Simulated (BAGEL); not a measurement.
# ROHF/6-31G(d) (density fitting with qzvpp-jkfit, spherical functions) run of C4H4F (SMILES C=C1C[C]1F)

What is the vertical doublet–quartet gap of C4H4F at ROHF/6-31G* (density fitting with qzvpp-jkfit, spherical functions)? 

The calculation is run with BAGEL 1.2.2.

**1. Starting point**

The species is C4H4F (9 atoms), typed as a doublet with charge 0. As SMILES, `C=C1C[C]1F`. Geometry: relaxed at GFN2-xTB.

Bond lengths: C1–C2 1.340 Å, C2–C3 1.521 Å, C2–C4 1.356 Å, C3–C4 1.469 Å, C4–F5 1.325 Å, C1–H6 1.076 Å, C1–H7 1.075 Å, C3–H8 1.086 Å, C3–H9 1.087 Å. Some angles: C1–C2–C3 146.1°, C1–C2–C4 152.7°, C3–C2–C4 61.1°, C2–C3–C4 53.9°, C2–C4–C3 65.0°, C2–C4–F5 147.5°, C3–C4–F5 141.7°, C2–C1–H6 121.0°, C2–C1–H7 121.0°, C2–C3–H8 119.5°.

**2. A single-point energy at ROHF/6-31G(d) (density fitting with qzvpp-jkfit, spherical functions)**

File input.json:

```json
{ "bagel": [

{
  "title": "molecule",
  "basis": "6-31gs.json",
  "df_basis": "qzvpp-jkfit",
  "angstrom": true,
  "geometry": [
    { "atom": "C", "xyz": [   -1.476440,    0.509640,   -0.386210 ] },
    { "atom": "C", "xyz": [   -0.214720,    0.109230,   -0.178030 ] },
    { "atom": "C", "xyz": [    0.758040,   -0.547440,    0.790200 ] },
    { "atom": "C", "xyz": [    1.062650,   -0.105950,   -0.577610 ] },
    { "atom": "F", "xyz": [    2.072390,    0.275080,   -1.346890 ] },
    { "atom": "H", "xyz": [   -1.775050,    0.934810,   -1.328120 ] },
    { "atom": "H", "xyz": [   -2.220320,    0.417720,    0.384090 ] },
    { "atom": "H", "xyz": [    0.670650,   -1.609710,    0.997590 ] },
    { "atom": "H", "xyz": [    1.122800,    0.016600,    1.644980 ] }
  ]
},
{ "title": "rohf", "nopen": 1 },
{ "title": "print", "file": "orbitals.molden", "orbitals": true }

]}
```

The basis set 6-31G* is read from a file made from the Basis Set Exchange's data (not shown).

Run with:

```bash
$ BAGEL_NUM_THREADS=1 BAGEL input.json > input.out
```

The log of the run:

```text
* using 1 threads per process

  ===============================================================
  ===============================================================

  *** Geometry ***

  { "atom" : "C", "xyz" : [     -2.790067,      0.963080,     -0.729831 ] },
  { "atom" : "C", "xyz" : [     -0.405762,      0.206415,     -0.336428 ] },
  { "atom" : "C", "xyz" : [      1.432488,     -1.034512,      1.493262 ] },
  { "atom" : "C", "xyz" : [      2.008117,     -0.200216,     -1.091525 ] },
  { "atom" : "F", "xyz" : [      3.916250,      0.519826,     -2.545253 ] },
  { "atom" : "H", "xyz" : [     -3.354358,      1.766535,     -2.509783 ] },
  { "atom" : "H", "xyz" : [     -4.195797,      0.789376,      0.725825 ] },
  { "atom" : "H", "xyz" : [      1.267345,     -3.041911,      1.885172 ] },
  { "atom" : "H", "xyz" : [      2.121784,      0.031369,      3.108562 ] },

  Number of auxiliary basis functions:      449

  Since a DF basis is specified, we compute 2- and 3-index integrals:
    o Being stored without compression. Storage requirement is 0.022 GB

  Number of basis functions:       78
  Number of electrons      :       37

    * METHOD: MOLECULE                             0.21

  *** Open-shell HF ***

  === Nuclear Repulsion ===
   151.7111462151

      * DIIS with orbital gradients will be used.

  === ROHF iteration (6-31gs.json) ===
      0       -252.92841600          0.03294249           0.10
      1       -253.03739074          0.01849695           0.10
      2       -253.05844427          0.01167192           0.10
      3       -253.07226876          0.00181937           0.11
      4       -253.07290623          0.00075853           0.10
      5       -253.07329328          0.00055910           0.11
      6       -253.07359180          0.00047991           0.10
      7       -253.07390885          0.00042853           0.11
      8       -253.07400476          0.00021451           0.10
      9       -253.07449727          0.00008694           0.10
     10       -253.07499713          0.00004132           0.11
     11       -253.07484241          0.00002048           0.10
     12       -253.07488543          0.00000759           0.11
     13       -253.07488105          0.00000370           0.10
     14       -253.07487670          0.00000146           0.11
     15       -253.07487810          0.00000054           0.10
     16       -253.07487767          0.00000021           0.10
     17       -253.07487787          0.00000006           0.11
     18       -253.07487787          0.00000002           0.10
     19       -253.07487787          0.00000001           0.10
     20       -253.07487787          0.00000001           0.10
    * SCF iteration converged.

    * S^2 (ROHF) is 0.7500

    * Permanent dipole moment:
           (    0.353471,     0.088179,    -0.392880) a.u.

    * METHOD: ROHF                                 2.31

    * METHOD: PRINT                                0.02

  ===============================================================
```

Run time: 2.6 s. Hardware: 1 thread of Arm Neoverse V1, shared host; peak memory 0.1 GiB.

**3. The quartet, same level**

File hf.json:

```json
{ "bagel": [

{
  "title": "molecule",
  "basis": "6-31gs.json",
  "df_basis": "qzvpp-jkfit",
  "angstrom": "true",
  "geometry": [
    { "atom": "C", "xyz": [      -1.476440,       0.509640,      -0.386210 ] },
    { "atom": "C", "xyz": [      -0.214720,       0.109230,      -0.178030 ] },
    { "atom": "C", "xyz": [       0.758040,      -0.547440,       0.790200 ] },
    { "atom": "C", "xyz": [       1.062650,      -0.105950,      -0.577610 ] },
    { "atom": "F", "xyz": [       2.072390,       0.275080,      -1.346890 ] },
    { "atom": "H", "xyz": [      -1.775050,       0.934810,      -1.328120 ] },
    { "atom": "H", "xyz": [      -2.220320,       0.417720,       0.384090 ] },
    { "atom": "H", "xyz": [       0.670650,      -1.609710,       0.997590 ] },
    { "atom": "H", "xyz": [       1.122800,       0.016600,       1.644980 ] }
  ]
},

{
  "title": "rohf",
  "nopen": 3
},

{
  "title": "print",
  "file": "orbitals.molden",
  "orbitals": "true"
}

]}
```

The basis set 6-31G* is read from a file made from the Basis Set Exchange's data (not shown).

Run with:

```bash
$ BAGEL_NUM_THREADS=1 BAGEL hf.json > hf.out
```

The log of the run:

```text
* using 1 threads per process

  ===============================================================
  ===============================================================

  *** Geometry ***

  { "atom" : "C", "xyz" : [     -2.790067,      0.963080,     -0.729831 ] },
  { "atom" : "C", "xyz" : [     -0.405762,      0.206415,     -0.336428 ] },
  { "atom" : "C", "xyz" : [      1.432488,     -1.034512,      1.493262 ] },
  { "atom" : "C", "xyz" : [      2.008117,     -0.200216,     -1.091525 ] },
  { "atom" : "F", "xyz" : [      3.916250,      0.519826,     -2.545253 ] },
  { "atom" : "H", "xyz" : [     -3.354358,      1.766535,     -2.509783 ] },
  { "atom" : "H", "xyz" : [     -4.195797,      0.789376,      0.725825 ] },
  { "atom" : "H", "xyz" : [      1.267345,     -3.041911,      1.885172 ] },
  { "atom" : "H", "xyz" : [      2.121784,      0.031369,      3.108562 ] },

  Number of auxiliary basis functions:      449

  Since a DF basis is specified, we compute 2- and 3-index integrals:
    o Being stored without compression. Storage requirement is 0.022 GB

  Number of basis functions:       78
  Number of electrons      :       37

    * METHOD: MOLECULE                             0.21

  *** Open-shell HF ***

  === Nuclear Repulsion ===
   151.7111462151

      * DIIS with orbital gradients will be used.

  === ROHF iteration (6-31gs.json) ===
      0       -252.66831427          0.03215839           0.10
      1       -252.81904941          0.01907457           0.10
      2       -252.86502902          0.01108608           0.10
      3       -252.88632039          0.00314647           0.11
      4       -252.89411933          0.00138913           0.11
      5       -252.89658627          0.00076010           0.11
      6       -252.89739587          0.00032804           0.11
      7       -252.89753829          0.00015986           0.11
      8       -252.89755638          0.00006024           0.10
      9       -252.89754957          0.00002141           0.10
     10       -252.89754384          0.00001209           0.11
     11       -252.89754342          0.00000714           0.11
     12       -252.89754340          0.00000421           0.11
     13       -252.89754333          0.00000233           0.11
     14       -252.89754348          0.00000108           0.11
     15       -252.89754363          0.00000062           0.10
     16       -252.89754367          0.00000026           0.11
     17       -252.89754367          0.00000013           0.11
     18       -252.89754366          0.00000008           0.10
     19       -252.89754366          0.00000004           0.11
     20       -252.89754366          0.00000002           0.10
     21       -252.89754366          0.00000002           0.11
     22       -252.89754366          0.00000001           0.11
    * SCF iteration converged.

    * S^2 (ROHF) is 3.7500

    * Permanent dipole moment:
           (    0.597618,    -0.002126,    -0.530490) a.u.

    * METHOD: ROHF                                 2.56

    * METHOD: PRINT                                0.02

  ===============================================================
```

Wall time 2.9 s (1 thread of Arm Neoverse V1, shared host); peak memory 0.1 GiB.

**4. Outcome**

At ROHF/6-31G* (density fitting with qzvpp-jkfit, spherical functions):

| quantity | value |
| --- | --- |
| doublet: total energy | -253.07488 Eh |
| doublet: dipole moment | 1.36 D |
| doublet: ⟨S²⟩ | 0.750 |
| quartet: total energy | -252.89754 Eh |
| quartet: dipole moment | 2.03 D |
| quartet: ⟨S²⟩ | 3.750 |
| vertical energy of the quartet above the doublet | 4.826 eV |

What this shows: At this shape the quartet lies 4.83 eV (466 kJ/mol) above the doublet.
